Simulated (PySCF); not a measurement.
Compound: C₄H₆F₂.
Numbering: `[CH3:1]/[CH:2]=[CH:3]\[CH:4]([F:5])[F:6]` (hydrogens: H7, H8, H9 on C1; H10 on C2; H11 on C3; H12 on C4)

Torsions of this conformer, `[CH3:1]/[CH:2]=[CH:3]\[CH:4]([F:5])[F:6]`: C2–C3–C4–F5 -54°.

The closed-shell ground state was solved at several levels (PySCF, density fitting, gas phase, non-relativistic). Geometry: PBE0-D3(BJ)/def2-SVP, one conformer, isolated molecule.

```tsv
level	basis functions	HOMO (eV)	LUMO (eV)	gap (eV)	dipole (D)
PBE0/aug-cc-pVDZ	192	-7.79	-0.46	7.33	2.54
PBE0/def2-TZVPD	282	-7.81	-0.44	7.37	2.53
PBE0/6-31+G*	120	-7.79	-0.39	7.40	2.66
PBE0/IGLO-III	270	-7.80	-0.42	7.38	2.53
PBE0/pcSseg-0	66	-7.96	-0.27	7.69	2.77
HF/def2-SVPD	174	-10.35	2.65	13.00	2.83
PBE0/def2-SVP	114	-7.72	-0.17	7.55	2.41
PBE0/def2-TZVP	222	-7.78	-0.35	7.43	2.47
```

Estimate the row for PBE0/6-31G*, a basis of 96 functions; the other rows only guide the guess.

HOMO -7.49 eV, LUMO 0.13 eV, gap 7.62 eV, dipole 2.25 D.

Over all these levels, which gives the widest orbital gap and which the narrowest?

HF/def2-SVPD (Hartree–Fock, all exact exchange) has the widest, 13.00 eV, and PBE0/aug-cc-pVDZ (global hybrid, 25 % exact exchange) the narrowest, 7.33 eV. Functional and basis both differ between the two, so the spread mixes both effects.

How much does the basis alone move the frontier levels among the 8 PBE0 rows (the withheld one included)?

The HOMO by 0.47 eV and the LUMO by 0.59 eV. By rising basis size (HOMO, LUMO in eV): pcSseg-0 -7.96, -0.27; 6-31G* -7.49, 0.13; def2-SVP -7.72, -0.17; 6-31+G* -7.79, -0.39; aug-cc-pVDZ -7.79, -0.46; def2-TZVP -7.78, -0.35; IGLO-III -7.80, -0.42; def2-TZVPD -7.81, -0.44.

How far do the dipole and the HOMO energy spread over the levels?

The dipole runs from 2.25 to 2.83 D (mean 2.56 D) and the HOMO from -10.35 to -7.49 eV.

Timing: 9 timed runs behind this (inputs of 12 atoms) took 4.6 to 46 s of wall time each (median 13 s), on one thread of Arm Neoverse V1. For example: PBE0/pcSseg-0 NMR shielding, 4.6 s; PBE0/def2-SVP NMR shielding, 7.9 s; TDDFT HF/def2-SVPD, 10 s; TDDFT PBE0/aug-cc-pVDZ, 25 s; PBE0/IGLO-III NMR shielding, 29 s; TDDFT PBE0/def2-TZVPD, 46 s. The times give a sense of scale, and aren't a controlled comparison. The hosts were shared with other jobs, which can slow a run.
